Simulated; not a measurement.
Geometry optimisation, RKS B3LYP-D4/def2-SVP.

Input file:

```yaml
crystal:
  periodic: [false, false, false]
  atoms:
    - { symbol: C, position_ang: [0.0947, -1.2202, -0.6356] }
    - { symbol: C, position_ang: [0.405, -0.0218, 0.2189] }
    - { symbol: F, position_ang: [-0.44715, 0.21724, 1.20093] }
    - { symbol: C, position_ang: [1.39007, 0.77429, 0.15416] }
    - { symbol: "N", position_ang: [2.32598, 1.49881, -0.04839] }
    - { symbol: H, position_ang: [-0.8721, -1.6384, -0.2945] }
    - { symbol: H, position_ang: [0.873, -1.9195, -0.6307] }
    - { symbol: H, position_ang: [-0.0638, -0.8361, -1.6895] }
    - { symbol: H, position_ang: [2.30226, 2.3062, 0.67066] }
basis:
  gaussian: { orbitals: def2-SVP }
hamiltonian:
  xc: b3lyp
  dispersion: d4
relax:
  f_tol: 0.015
  max_steps: 40
output:
  orbitals: {}
```

Run as:

```bash
$ dft run input.yaml --threads 1 --pin off --max-ram 2048MiB --backend cpu --events-out ev --progress --plain --runs-dir out
```

Task: Where does it end, and by what steps?

Result: It converged. After 19 steps the energy has fallen by 2.083 eV; H6 moved furthest, 0.85 Å.

```
step  energy less start (eV)  largest force component (eV/Å)  accepted
   0                  0.0000                           3.638       yes
   1                 -0.8425                           3.005       yes
   2                 -1.2683                           2.645       yes
   3                 -1.5922                           4.810       yes
   4                 -1.9464                           0.496       yes
   5                 -1.9599                           0.722       yes
   6                 -1.9734                           0.625       yes
   7                 -1.9974                           0.325       yes
   8                 -1.8981                           1.272        no
   9                 -2.0262                           0.387       yes
  10                 -2.0484                           0.304       yes
  11                 -2.0732                           0.079       yes
  12                 -2.0495                           0.339        no
  13                 -2.0807                           0.067       yes
  14                 -2.0659                           0.306        no
  15                 -2.0820                           0.051       yes
  16                 -2.0828                           0.030       yes
  17                 -2.0830                           0.015       yes
  18                 -2.0829                           0.048        no
  19                 -2.0830                           0.012       yes
```

```xyz
9
Properties=species:S:1:pos:R:3
C 0.067 -1.111 -0.677
C 0.502 -0.197 0.418
F -0.110 -0.403 1.612
C 1.372 0.793 0.305
N 2.304 1.595 0.218
H -1.018 -1.019 -0.858
H 0.272 -2.161 -0.404
H 0.598 -0.885 -1.612
H 2.022 2.548 -0.055
```

Whether the end is a true minimum wasn't checked by a vibrational analysis.

Time of the run: 2.5 min on 1 thread of Intel(R) Xeon(R) Processor @ 2.50GHz (Skylake/Cascade Lake), with other jobs on the host, peak memory 0.19 GiB.
